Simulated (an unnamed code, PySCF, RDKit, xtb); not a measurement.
**Solving CH2F2N2, step by step**

Only the formula CH2F2N2 is given. Aim: find the structure of lowest free energy at 298.15 K, then its properties.

The funnel: GFN2-xTB relaxations, single points with a density functional, relaxations at B3LYP-D3(BJ)/def2-SVP, harmonic vibrations, and a last energy at a higher level. All values are calculated.

7 further runs of the same task are left out: 7 set aside as unsound or not needed.

**1. Drawing up candidates**

A program enumerates the bonding patterns with one Lewis structure each (two rings at most, one unusual centre or charged pair), with their diastereomers. O–O, O–halogen and N–halogen bonds and N–N–N chains are not drawn. That gives 6 candidates.

| label | SMILES | spin |
| --- | --- | --- |
| c166 | NN=C(F)F | singlet |
| c297 | [N-]=[NH+]C(F)F | singlet |
| c689 | [NH-][NH+]=C(F)F | singlet |
| c784 | N=NC(F)F | singlet |
| c959 | FC1(F)[N-][NH2+]1 | singlet |
| c985 | FC1(F)NN1 | singlet |

Candidates are built by distance geometry, with a force field where one applies, in up to four conformers (letters a to d). 3 starts with atoms placed at random are added, to find patterns that the rules miss.

**2. Search with GFN2-xTB**

All 10 starts are relaxed the same way. One of them, c297a (enumerated, embedded by distance geometry and MMFF94), in full:

Contents of start.xyz:

```xyz
7
c297a
C      0.207579     1.177295     1.132967
F      1.185757     0.794285     1.945647
F      0.777621     1.263998    -0.102346
N     -1.173272     2.686896     2.569185
N     -0.260567     2.506069     1.542045
H      0.318435     3.283901     1.107417
H     -0.598220     0.478270     1.127386
```

Command:

```console
$ xtb start.xyz --gfn 2 --opt
```

What it wrote, cut to the lines that bear on the results:

```text
* xtb version 6.7.1
[...]
          :  # basis functions                  22          :
[...]
          :  # electrons                        30          :
[...]
          :  Hamiltonian                  GFN2-xTB          :
[...]
          :  net charge                          0          :
          :  unpaired electrons                  0          :
[...]
   *** convergence criteria satisfied after 95 iterations ***
[...]
   *** GEOMETRY OPTIMIZATION CONVERGED AFTER 17 ITERATIONS ***
[...]
   *** convergence criteria satisfied after 3 iterations ***
[...]
         ::                     SUMMARY                     ::
         :::::::::::::::::::::::::::::::::::::::::::::::::::::
         :: total energy             -18.343711263120 Eh    ::
         :: gradient norm              0.000694145609 Eh/a0 ::
         :: HOMO-LUMO gap              0.952758083963 eV    ::
         ::.................................................::
         :: SCC energy               -18.445243822899 Eh    ::
         :: -> isotropic ES            0.039550540538 Eh    ::
         :: -> anisotropic ES          0.002484072370 Eh    ::
         :: -> anisotropic XC          0.013456607194 Eh    ::
         :: -> dispersion             -0.002685583079 Eh    ::
         :: repulsion energy           0.101532559779 Eh    ::
         :: add. restraining           0.000000000000 Eh    ::
         :: total charge              -0.000000000000 e     ::
         :::::::::::::::::::::::::::::::::::::::::::::::::::::
[...]
        15        2.0000           -0.3614882              -9.8366 (HOMO)
        16                         -0.3264750              -8.8838 (LUMO)
[...]
     #   Z          covCN         q      C6AA      α(0)
     1   6 C        3.401     0.323    18.529     6.647
     2   9 F        0.787    -0.202    11.255     3.963
     3   9 F        0.787    -0.202    11.254     3.963
     4   7 N        0.988    -0.294    27.112     7.487
     5   7 N        2.742     0.116    19.261     6.518
     6   1 H        0.856     0.160     1.339     1.813
     7   1 H        0.923     0.100     1.786     2.090
[...]
     #   Z sym  total        # sym  WBO       # sym  WBO       # sym  WBO
 ---------------------------------------------------------------------------
     1   6 C    3.853 --     3 F    0.963     2 F    0.963     7 H    0.940
                             5 N    0.870     4 N    0.111
     2   9 F    1.074 --     1 C    0.963
     3   9 F    1.075 --     1 C    0.963
     4   7 N    2.193 --     5 N    1.962     1 C    0.111
     5   7 N    3.763 --     4 N    1.962     6 H    0.874     1 C    0.870
     6   1 H    0.975 --     5 N    0.874
     7   1 H    0.990 --     1 C    0.940
 ---------------------------------------------------------------------------
[...]
molecular dipole:
                 x           y           z       tot (Debye)
 q only:        0.132      -0.014      -0.069
   full:        0.390      -0.049      -0.192       1.112
molecular quadrupole (traceless):
[...]
          | TOTAL ENERGY              -18.343711263120 Eh   |
          | GRADIENT NORM               0.000694145609 Eh/α |
          | HOMO-LUMO GAP               0.952758083963 eV   |
           -------------------------------------------------
[...]
```

**3. What the search left**

10 of the 10 relaxations converged; 1 ended on a minimum already found. 9 distinct structures remain:

| label | start | SMILES after | spin | energy (kcal/mol) | note |
| --- | --- | --- | --- | --- | --- |
| c166a | drawn | NN=C(F)F | singlet | 0.0 |  |
| c985a | drawn | FC1(F)NN1 | singlet | 10.1 |  |
| c784b | drawn and random | N=NC(F)F | singlet | 23.6 |  |
| c941 | random | FCF.N#N | singlet | 27.7 | fell apart |
| c414 | random | N=NC(F)F | singlet | 29.1 |  |
| c784a | drawn | N=NC(F)F | singlet | 30.4 |  |
| c689a | drawn | [NH-][NH+]=C(F)F | singlet | 36.3 |  |
| c959a | drawn | FC1(F)[N-][NH2+]1 | singlet | 42.0 |  |
| c297a | drawn | [N-]=[NH+]C(F)F | singlet | 52.3 |  |

**4. Screening with a density functional**

A choice of the minima (the low ones first, few conformers of a pattern, up to a cap) and the lowest that fell apart get a single point at r2SCAN-D4/def2-SVP on the tight-binding geometry, and one at HF/STO-3G for comparison. The lowest singlets are also tried as triplets at the same geometry (label ending in t). Within 40 kcal/mol but not screened, among others: c784a. The first, c166a:

Contents of input.yaml:

```yaml
crystal:
  periodic: [false, false, false]
  atoms:
    - {symbol: C, position_ang: [1.283087, 0.537757, 2.451201]}
    - {symbol: F, position_ang: [2.122137, 1.491211, 2.793812]}
    - {symbol: F, position_ang: [1.341971, -0.465726, 3.351822]}
    - {symbol: N, position_ang: [-0.242086, -0.363129, 0.998723]}
    - {symbol: N, position_ang: [0.564909, 0.618233, 1.443065]}
    - {symbol: H, position_ang: [-0.526959, -1.075595, 1.664396]}
    - {symbol: H, position_ang: [-0.982573, 0.009347, 0.423298]}
basis:
  gaussian:
    orbitals: def2-SVP
hamiltonian:
  xc: r2scan
  dispersion: d4
scf:
  lower_state_search: "off"
```

Command:

```console
$ dft run input.yaml --threads 1 --pin off --max-ram 2610MiB --events-out events.jsonl --progress --plain --runs-dir runs
```

What it wrote, cut to the lines that bear on the results:

```text
Warning: RAYON_NUM_THREADS=1 ignored (pool sized by the plan → 1); use --threads N
Functional definition: r2SCAN
  name "r2SCAN"
[...]
914 factors; their error is unknown
[...]
mean field -9469.92348460 eV, -348.0132691143 hartree, gradient 8.3e-6 eV, S^2 0.000000; 0 other end points of the search recorded, 0 dependent functions left out
reference -9469.92349007 eV, -348.0132693156 hartree; 20, 20 occupied and 60, 60 virtual orbitals, 914 factors
Total energy: -9469.94747672 eV, -348.0141508084 hartree
Checks for a lower state left out: stability, starts, cluster_reference, orbital_swaps, neighbouring_geometries, increment
```

It took 4.2 s on 1 thread of AMD EPYC (Zen 3), shared host.

Relative energies in kcal/mol, each column from its lowest structure that stays in one piece:

| label | SMILES | spin | GFN2-xTB | HF/STO-3G | r2SCAN-D4/def2-SVP |
| --- | --- | --- | --- | --- | --- |
| c941 | FCF.N#N | singlet | 27.7 | -45.3 | -33.0 |
| c166a | NN=C(F)F | singlet | 0.0 | 0.0 | 0.0 |
| c414 | N=NC(F)F | singlet | 29.1 | 4.3 | 10.7 |
| c985a | FC1(F)NN1 | singlet | 10.1 | 4.3 | 11.6 |
| c784b | N=NC(F)F | singlet | 23.6 | 10.9 | 14.5 |
| c689a | [NH-][NH+]=C(F)F | singlet | 36.3 | 70.5 | 39.7 |
| c414t | N=NC(F)F | triplet | – | – | 52.5 |
| c166at | NN=C(F)F | triplet | – | – | 106.7 |
| c985at | FC1(F)NN1 | triplet | – | – | 163.0 |

Measured from c166a, GFN2-xTB misplaces c414 by 18 kcal/mol against r2SCAN-D4/def2-SVP, so minima dropped on its energies alone could hide the lowest isomer.

**5. Third filter: density-functional geometries**

4 candidates are relaxed at B3LYP-D3(BJ)/def2-SVP (chosen among the lowest in one piece). The first, c166a:

Contents of input.yaml:

```yaml
crystal:
  periodic: [false, false, false]
  atoms:
    - symbol: C
      position_ang: [1.283087, 0.537757, 2.451201]
    - symbol: F
      position_ang: [2.122137, 1.491211, 2.793812]
    - symbol: F
      position_ang: [1.341971, -0.465726, 3.351822]
    - symbol: "N"
      position_ang: [-0.242086, -0.363129, 0.998723]
    - symbol: N
      position_ang: [0.564909, 0.618233, 1.443065]
    - symbol: H
      position_ang: [-0.526959, -1.075595, 1.664396]
    - symbol: H
      position_ang: [-0.982573, 0.009347, 0.423298]
basis:
  gaussian: {orbitals: def2-SVP}
hamiltonian: {xc: {name: B3LYP}, dispersion: d3bj}
scf: {lower_state_search: "off"}
relax: {f_tol: 0.003}
```

Command:

```console
$ dft run input.yaml --threads 1 --pin off --max-ram 2610MiB --events-out events.jsonl --progress --plain --runs-dir runs
```

What it wrote, cut to the lines that bear on the results:

```text
Warning: RAYON_NUM_THREADS=1 ignored (pool sized by the plan → 1); use --threads N
[...]
Functional definition: B3LYP
  name "B3LYP"
[...]
882 factors; integrals over basis functions are off by at most 1.9e-4 eV
[...]
mean field -9474.36273922 eV, -348.1764087125 hartree, gradient 3.5e-6 eV, S^2 0.000000; 0 other end points of the search recorded, 0 dependent functions left out
[...]
reference -9474.36290668 eV, -348.1764148665 hartree; 20, 20 occupied and 60, 60 virtual orbitals, 882 factors
relax step   1: F+E_penalty+E_count = -9474.52945247 eV  Δ(F+E_penalty+E_count) = +0.000e0 eV  max|allowed force component| = 6.437e-1 eV/Å  Δτ_max = 0.0000 Å  (16 SCF iters, accepted)
[...]
relax step   3: F+E_penalty+E_count = -9474.56732871 eV  Δ(F+E_penalty+E_count) = -1.660e-2 eV  max|allowed force component| = 3.151e-1 eV/Å  Δτ_max = 0.0532 Å  (21 SCF iters, accepted)
[...]
relax step   9: F+E_penalty+E_count = -9474.57334575 eV  Δ(F+E_penalty+E_count) = -2.900e-7 eV  max|allowed force component| = 1.294e-3 eV/Å  Δτ_max = 0.0001 Å  (9 SCF iters, accepted)
Total energy: -9474.57351422 eV, -348.1841545510 hartree
Atom 0 at     1.280430     0.548570     2.434628 Å, force    -0.000492    -0.001294     0.000205 eV/Å
Atom 1 at     2.103371     1.484007     2.850786 Å, force     0.000019     0.000311    -0.000173 eV/Å
Atom 2 at     1.315887    -0.502719     3.253232 Å, force     0.000258     0.000454    -0.000051 eV/Å
Atom 3 at    -0.201427    -0.394387     0.994388 Å, force     0.000329    -0.000131    -0.000378 eV/Å
Atom 4 at     0.574431     0.657838     1.411039 Å, force     0.000178     0.000536     0.000172 eV/Å
Atom 5 at    -0.539492    -0.997304     1.747721 Å, force    -0.000207     0.000038     0.000199 eV/Å
Atom 6 at    -0.972714    -0.043908     0.434523 Å, force    -0.000084     0.000085     0.000026 eV/Å
Dipole moment:    -0.414718    -0.193410     0.051875 e Å
Checks for a lower state left out: stability, starts, cluster_reference, orbital_swaps, neighbouring_geometries, increment
```

It took 44 s on 1 thread of AMD EPYC (Zen 3), shared host.

Energy change by step (eV): 0.0000, -0.0213, -0.0379, -0.0429, -0.0438, -0.0439, -0.0439, -0.0439, -0.0439.

After the run. Bond lengths: C1–F2 1.314 Å, C1–F3 1.333 Å, C1–N5 1.248 Å, N4–N5 1.372 Å, N4–H6 1.022 Å, N4–H7 1.015 Å. Angles: F2–C1–F3 110.5°, F2–C1–N5 123.5°, F3–C1–N5 126.0°, C1–N5–N4 120.1°, N5–N4–H6 114.5°, N5–N4–H7 109.4°, H6–N4–H7 111.0°.

**6. The relaxed candidates**

| label | spin | r2SCAN-D4/def2-SVP (kcal/mol) | B3LYP-D3(BJ)/def2-SVP, relaxed (kcal/mol) | time |
| --- | --- | --- | --- | --- |
| c166a | singlet | 0.0 | 0.0 | 44 s |
| c414 | singlet | 10.7 | 9.3 | 55 s |
| c784b | singlet | 14.5 | 11.5 | 68 s |
| c985a | singlet | 11.6 | 13.3 | 33 s |

c166a: Bond lengths: C1–F2 1.314 Å, C1–F3 1.333 Å, C1–N5 1.248 Å, N4–N5 1.372 Å, N4–H6 1.022 Å, N4–H7 1.015 Å. Angles: F2–C1–F3 110.5°, F2–C1–N5 123.5°, F3–C1–N5 126.0°, C1–N5–N4 120.1°, N5–N4–H6 114.5°, N5–N4–H7 109.4°, H6–N4–H7 111.0°.

c414: Bond lengths: C1–F2 1.342 Å, C1–F3 1.346 Å, C1–N5 1.463 Å, N4–N5 1.234 Å, N4–H6 1.038 Å, C1–H7 1.106 Å. Angles: F2–C1–F3 108.6°, F2–C1–N5 114.0°, F3–C1–N5 106.8°, C1–N5–N4 113.7°, F2–C1–H7 109.6°, F3–C1–H7 109.7°, N5–C1–H7 108.1°, N5–N4–H6 106.5°.

c784b: Bond lengths: C1–F2 1.340 Å, C1–F3 1.358 Å, C1–N5 1.470 Å, N4–N5 1.232 Å, N4–H6 1.049 Å, C1–H7 1.104 Å. Angles: F2–C1–F3 108.3°, F2–C1–N5 107.5°, F3–C1–N5 112.8°, C1–N5–N4 118.7°, F2–C1–H7 110.4°, F3–C1–H7 109.0°, N5–C1–H7 108.8°, N5–N4–H6 111.4°.

c985a: Bond lengths: C1–F2 1.337 Å, C1–F3 1.337 Å, C1–N4 1.398 Å, C1–N5 1.398 Å, N4–H6 1.025 Å, N5–H7 1.025 Å. Angles: F2–C1–F3 108.7°, F2–C1–N4 120.8°, F2–C1–N5 117.4°, F3–C1–N4 117.4°, F3–C1–N5 120.8°, N4–C1–N5 67.0°, C1–N4–H6 109.7°, C1–N5–H7 109.7°. A long bond or contact: N4–N5 1.542 Å.

**7. Harmonic analysis of the finalists**

The lowest few in one piece go on as finalists (c985a drops out). Harmonic vibrations at B3LYP-D3(BJ)/def2-SVP test each finalist and give the zero-point energy and the thermal terms. The first, c166a:

Contents of input.yaml:

```yaml
crystal:
  periodic: [false, false, false]
  atoms:
    - {symbol: C, position_ang: [1.280430, 0.548570, 2.434628]}
    - {symbol: F, position_ang: [2.103371, 1.484007, 2.850786]}
    - {symbol: F, position_ang: [1.315887, -0.502719, 3.253232]}
    - {symbol: "N", position_ang: [-0.201427, -0.394387, 0.994388]}
    - {symbol: N, position_ang: [0.574431, 0.657838, 1.411039]}
    - {symbol: H, position_ang: [-0.539492, -0.997304, 1.747721]}
    - {symbol: H, position_ang: [-0.972714, -0.043908, 0.434523]}
basis:
  gaussian:
    orbitals: def2-SVP
magnetization:
  spin_polarized: false
  initial_magnetization: 0
hamiltonian:
  xc: {name: B3LYP}
  dispersion: d3bj
scf:
  lower_state_search: off
phonons: {}
```

Command:

```console
$ dft run input.yaml --threads 1 --pin off --max-ram 2610MiB --events-out events.jsonl --progress --plain --runs-dir runs
```

What it wrote, cut to the lines that bear on the results:

```text
Warning: RAYON_NUM_THREADS=1 ignored (pool sized by the plan → 1); use --threads N
[... 2 set-up lines as earlier in the session ...]
[...]
882 factors; integrals over basis functions are off by at most 2.0e-4 eV
[...]
mean field -9474.40525299 eV, -348.1779710647 hartree, gradient 3.5e-6 eV, S^2 0.000000; 0 other end points of the search recorded, 0 dependent functions left out
[...]
reference -9474.40542053 eV, -348.1779772217 hartree; 20, 20 occupied and 60, 60 virtual orbitals, 882 factors
[...]
882 factors; integrals over basis functions are off by at most 2.0e-4 eV
mean field -9474.40510683 eV, -348.1779656937 hartree, gradient 2.5e-6 eV, S^2 0.000000; 0 other end points of the search recorded, 0 dependent functions left out
[...]
reference -9474.40527441 eV, -348.1779718520 hartree; 20, 20 occupied and 60, 60 virtual orbitals, 882 factors
[...]
882 factors; integrals over basis functions are off by at most 2.0e-4 eV
[...]
Total energy: -9474.57351273 eV, -348.1841544961 hartree
Atom 0 at     1.280430     0.548570     2.434628 Å, force    -0.000509    -0.001352     0.000223 eV/Å
Atom 1 at     2.103371     1.484007     2.850786 Å, force    -0.000017     0.000352    -0.000109 eV/Å
Atom 2 at     1.315887    -0.502719     3.253232 Å, force     0.000286     0.000431    -0.000109 eV/Å
Atom 3 at    -0.201427    -0.394387     0.994388 Å, force     0.000172    -0.000321    -0.000539 eV/Å
Atom 4 at     0.574431     0.657838     1.411039 Å, force     0.000251     0.000577     0.000193 eV/Å
Atom 5 at    -0.539492    -0.997304     1.747721 Å, force    -0.000120     0.000236     0.000298 eV/Å
Atom 6 at    -0.972714    -0.043908     0.434523 Å, force    -0.000063     0.000077     0.000042 eV/Å
Dipole moment:    -0.414717    -0.193409     0.051876 e Å
Vibrations: 254.07 303.72 376.72 521.97 607.98 649.81 741.80 915.48 1191.02 1305.84 1369.44 1647.30 1877.10 3467.84 3616.11 cm⁻¹, zero-point energy 1.168316 eV
Checks for a lower state left out: stability, starts, cluster_reference, orbital_swaps, neighbouring_geometries, increment
```

Wall time 3.3 min (1 thread of AMD EPYC (Zen 3), shared host).

**8. Zero-point energy and free-energy terms**

At 298.15 K and 1 atm, ideal gas, rigid rotor and harmonic oscillator:

| label | SMILES | spin | point group | lowest mode (cm⁻¹) | zero-point (kcal/mol) | G − E (kcal/mol) |
| --- | --- | --- | --- | --- | --- | --- |
| c166a | NN=C(F)F | singlet | C1 | 254 | 26.9 | 9.1 |
| c414 | N=NC(F)F | singlet | C1 | 104 | 26.8 | 8.7 |
| c784b | N=NC(F)F | singlet | C1 | 134 | 26.7 | 8.8 |

Chiral structures get −RT ln 2 for their mirror image.

**9. Last filter: a higher level**

Each finalist gets a single point at CCSD(T)/def2-SVP + MP2/def2-TZVPP - MP2/def2-SVP.

c166a, CCSD(T)/def2-SVP:

Contents of input.yaml:

```yaml
crystal:
  periodic: [false, false, false]
  atoms:
    - {symbol: C, position_ang: [1.280430, 0.548570, 2.434628]}
    - {symbol: F, position_ang: [2.103371, 1.484007, 2.850786]}
    - {symbol: F, position_ang: [1.315887, -0.502719, 3.253232]}
    - {symbol: "N", position_ang: [-0.201427, -0.394387, 0.994388]}
    - {symbol: "N", position_ang: [0.574431, 0.657838, 1.411039]}
    - {symbol: H, position_ang: [-0.539492, -0.997304, 1.747721]}
    - {symbol: H, position_ang: [-0.972714, -0.043908, 0.434523]}
basis:
  gaussian: {orbitals: def2-SVP}
correlation: {method: ccsd_t, frozen_orbitals: {F: 1, "N": 1, H: 0, C: 1}}
```

Command:

```console
$ dft run input.yaml --threads 1 --pin off --max-ram 2610MiB --events-out events.jsonl --progress --plain --runs-dir runs
```

What it wrote, cut to the lines that bear on the results:

```text
Warning: RAYON_NUM_THREADS=1 ignored (pool sized by the plan → 1); use --threads N
Functional definition: HF
  name "HF"
[...]
799 factors; integrals over basis functions are off by at most 9.7e-4 eV
[...]
mean field -9427.96748197 eV, -346.4714144564 hartree, gradient 1.5e-6 eV, S^2 0.000000; 0 other end points of the search recorded, 0 dependent functions left out
5 core orbitals not correlated: weight in the atoms' cores, before any rotation towards them, 1.000 or more for the frozen orbitals, at most 0.000 for the correlated occupied ones
reference -9427.96748197 eV, -346.4714144564 hartree; 15, 15 occupied and 60, 60 virtual orbitals, 799 factors
second order -22.41310414 eV of doubles, -0.00000000 eV of singles
cycle   1  -22.34519863 eV  change    6.8e-2 eV  update   1.0e-1
[...]
cycle  10  -22.98530488 eV  change   -7.4e-6 eV  update   8.0e-6
perturbative correction -0.62104150 eV, -0.0228228542 hartree
Total energy: -9451.57382835 eV, -347.3389316850 hartree
```

Wall time 16 s (1 thread of AMD EPYC (Zen 3), shared host).

**10. c166a at MP2/def2-TZVPP**

Edit input.yaml of step 9 so:

```diff
@@ -11,3 +11,6 @@
 basis:
-  gaussian: {orbitals: def2-SVP}
-correlation: {method: ccsd_t, frozen_orbitals: {F: 1, "N": 1, H: 0, C: 1}}
+  gaussian:
+    orbitals: def2-TZVPP
+correlation:
+  method: mp2
+  frozen_orbitals: {F: 1, "N": 1, H: 0, C: 1}
```

Command:

```console
$ dft run input.yaml --threads 1 --pin off --max-ram 2610MiB --events-out events.jsonl --progress --plain --runs-dir runs
```

What it wrote:

```text
Warning: RAYON_NUM_THREADS=1 ignored (pool sized by the plan → 1); use --threads N
[... 2 set-up lines as earlier in the session ...]
  exchange = exact_x
  correlation = 0
1173 factors; integrals over basis functions are off by at most 9.5e-4 eV
mean field evaluation 1: about -9435.6678 eV, gradient 4.2e1 eV
mean field evaluation 2: about -9435.9124 eV, gradient 4.3e1 eV
mean field evaluation 4: about -9439.4928 eV, gradient 3.9e0 eV
mean field evaluation 8: about -9439.5693 eV, gradient 6.2e-1 eV
mean field evaluation 16: about -9439.5720 eV, gradient 1.3e-6 eV
mean field -9439.57203942 eV, -346.8978740769 hartree, gradient 1.3e-6 eV, S^2 0.000000; 0 other end points of the search recorded, 0 dependent functions left out
5 core orbitals not correlated: weight in the atoms' cores, before any rotation towards them, 1.000 or more for the frozen orbitals, at most 0.000 for the correlated occupied ones
reference -9439.57203942 eV, -346.8978740769 hartree; 15, 15 occupied and 163, 163 virtual orbitals, 1173 factors
second order -28.77278615 eV of doubles, -0.00000000 eV of singles
Total energy: -9468.34482557 eV, -347.9552544649 hartree
```

Wall time 11 s (1 thread of AMD EPYC (Zen 3), shared host).

**11. c414 at CCSD(T)/def2-SVP**

Contents of input.yaml:

```yaml
crystal:
  periodic: [false, false, false]
  atoms:
    - {symbol: C, position_ang: [0.430420, 0.636881, -0.548495]}
    - {symbol: F, position_ang: [0.161830, 0.493380, 0.758754]}
    - {symbol: F, position_ang: [-0.509770, 1.430097, -1.095101]}
    - {symbol: "N", position_ang: [0.480945, -1.624254, -0.587925]}
    - {symbol: N, position_ang: [0.415205, -0.618628, -1.300085]}
    - {symbol: H, position_ang: [0.471531, -2.440357, -1.229430]}
    - {symbol: H, position_ang: [1.426800, 1.100412, -0.673447]}
basis:
  gaussian:
    orbitals: def2-SVP
correlation:
  method: ccsd_t
  frozen_orbitals: {F: 1, "N": 1, H: 0, C: 1}
```

Command:

```console
$ dft run input.yaml --threads 1 --pin off --max-ram 2610MiB --events-out events.jsonl --progress --plain --runs-dir runs
```

What it wrote, cut to the lines that bear on the results:

```text
Warning: RAYON_NUM_THREADS=1 ignored (pool sized by the plan → 1); use --threads N
[... 2 set-up lines as earlier in the session ...]
[...]
794 factors; integrals over basis functions are off by at most 1.5e-3 eV
[...]
mean field -9427.84159856 eV, -346.4667883267 hartree, gradient 1.2e-6 eV, S^2 0.000000; 0 other end points of the search recorded, 0 dependent functions left out; unrestricted orbitals would lower it
5 core orbitals not correlated: weight in the atoms' cores, before any rotation towards them, 1.000 or more for the frozen orbitals, at most 0.000 for the correlated occupied ones
reference -9427.84159856 eV, -346.4667883267 hartree; 15, 15 occupied and 60, 60 virtual orbitals, 794 factors
second order -22.28080466 eV of doubles, -0.00000000 eV of singles
cycle   1  -22.28404550 eV  change   -3.2e-3 eV  update   1.0e-1
[...]
cycle  11  -22.97102573 eV  change    3.8e-6 eV  update   2.5e-5
perturbative correction -0.62134490 eV, -0.0228340038 hartree
Total energy: -9451.43396920 eV, -347.3337919559 hartree
```

Run time: 17 s. Hardware: 1 thread of AMD EPYC (Zen 3), shared host.

For c414, c784b the log finds that unrestricted Hartree-Fock orbitals lie lower, a sign to watch the closed-shell reference there.

[end of part 1 of 2]
